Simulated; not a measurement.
Input (SVWN5/def2-TZVP):

Input:
```yaml
crystal:
  periodic: [false, false, false]
  atoms:
    - {symbol: Be, position_ang: [-0.00000000, -0.00000000, -0.26442914]}
    - {symbol: H, position_ang: [0.00000000, 0.00000000, 1.05771654]}
basis:
  gaussian:
    orbitals: def2-TZVP
hamiltonian:
  xc: {name: SVWN5}
total_charge: 1
relax: {f_tol: 0.003, max_steps: 100}
```

Output:

```
WARN dft: RAYON_NUM_THREADS=1 ignored (pool sized by the plan → 1); use --threads N
Functional definition: SVWN5
integrals: 0.00 GiB planned
185 factors; their error is unknown
mean field: 0.05 GiB planned
mean field evaluation 1: about -398.8654 eV, gradient 1.9e1 eV
mean field evaluation 2: about -398.9272 eV, gradient 1.5e1 eV
mean field evaluation 4: about -400.3619 eV, gradient 1.3e-1 eV
mean field evaluation 8: about -400.3598 eV, gradient 4.4e-2 eV
mean field -400.35976219 eV, -14.7129498867 hartree, gradient 2.5e-5 eV, S^2 0.000000; 0 other end points of the search recorded, 0 dependent functions left out
the calculation of the forces begins
reference -400.35978803 eV, -14.7129508364 hartree; 2, 2 occupied and 23, 23 virtual orbitals, 185 factors
relax step   1: F+E_penalty+E_count = -400.35976219 eV  Δ(F+E_penalty+E_count) = +0.000e0 eV  max|allowed force component| = 3.595e-1 eV/Å  Δτ_max = 0.0000 Å  (22 SCF iters, accepted)
these checks for a lower state are left out or cut short: starts, cluster_reference, orbital_swaps, neighbouring_geometries, increment
integrals: 0.00 GiB planned
185 factors; their error is unknown
mean field: 0.05 GiB planned
mean field evaluation 16: about -400.3661 eV, gradient 5.3e-4 eV
mean field -400.36360690 eV, -14.7130911772 hartree, gradient 1.2e-5 eV, S^2 0.000000; 0 other end points of the search recorded, 0 dependent functions left out
the calculation of the forces begins
reference -400.36363281 eV, -14.7130921296 hartree; 2, 2 occupied and 23, 23 virtual orbitals, 185 factors
relax step   2: F+E_penalty+E_count = -400.36360690 eV  Δ(F+E_penalty+E_count) = -3.845e-3 eV  max|allowed force component| = 9.814e-2 eV/Å  Δτ_max = 0.0085 Å  (20 SCF iters, accepted)
these checks for a lower state are left out or cut short: starts, cluster_reference, orbital_swaps, neighbouring_geometries, increment
integrals: 0.00 GiB planned
185 factors; their error is unknown
mean field: 0.05 GiB planned
mean field -400.36393316 eV, -14.7131031673 hartree, gradient 1.3e-5 eV, S^2 0.000000; 0 other end points of the search recorded, 0 dependent functions left out
the calculation of the forces begins
reference -400.36395910 eV, -14.7131041205 hartree; 2, 2 occupied and 23, 23 virtual orbitals, 185 factors
relax step   3: F+E_penalty+E_count = -400.36393316 eV  Δ(F+E_penalty+E_count) = -3.263e-4 eV  max|allowed force component| = 1.722e-3 eV/Å  Δτ_max = 0.0033 Å  (21 SCF iters, accepted)
integrals: 0.00 GiB planned
185 factors; their error is unknown
mean field: 0.05 GiB planned
mean field evaluation 32: about -400.3663 eV, gradient 1.3e-1 eV
mean field -400.36393316 eV, -14.7131031673 hartree, gradient 2.4e-5 eV, S^2 0.000000; 1 other end points of the search recorded, 0 dependent functions left out
the calculation of the forces begins
reference -400.36395910 eV, -14.7131041205 hartree; 2, 2 occupied and 23, 23 virtual orbitals, 185 factors
Total energy: -400.36395910 eV, -14.7131041205 hartree
Atom 0 at    -0.000000     0.000000    -0.276170 Å, force    -0.000000    -0.000000    -0.001722 eV/Å
Atom 1 at     0.000000    -0.000000     1.069458 Å, force     0.000000     0.000000     0.001722 eV/Å
Dipole moment:     0.000000    -0.000000    -0.703494 e Å
```
